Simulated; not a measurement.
The first iterations of a band of AlFH$_{2}$ (4 atoms, charge 0, multiplicity 1).

Method: RKS B3LYP-D4/def2-TZVP.

```
movable images  : 5
climbing image  : yes
spring          : 5.0 eV/Å²
optimiser       : quadratic models (default)
start path      : through a guess of the saddle point
force threshold : 0.05 eV/Å
iteration limit : 60
end points      : relaxed
```

Image 0:

```xyz
4
Properties=species:S:1:pos:R:3
Al 0.402 0.000 0.175
F 0.447 0.000 1.829
H 1.781 0.000 -0.576
H -1.017 0.000 -0.497
```

Image 6:

```xyz
4
Properties=species:S:1:pos:R:3
Al -0.045 0.000 -0.944
F 1.309 0.000 1.471
H 1.942 0.000 0.784
H -1.594 0.000 -0.380
```

| iteration | highest image above the first end (eV) | largest band force component (eV/Å) |
| --- | --- | --- |
| 1 | 4.026 | 3.598 |
| 2 | 3.559 | 1.883 |

Question: Does the band converge within its limit, and where does its top end?

Answer: The forces met the threshold. It ended after 8 iterations with the highest image 3.467 eV above the first end. Neighbouring images differ by up to 1.4 eV, so the band resolves the path poorly. A vibrational analysis at the climbing image gives one clearly imaginary mode, 1250i cm⁻¹: a first-order saddle point. The orbitals stay closed-shell, which can raise the energy where a bond breaks towards radicals; this wasn't checked here.

Time of the run: 44 s on 1 thread of Arm Neoverse V2, on a shared host, peak memory 0.12 GiB.
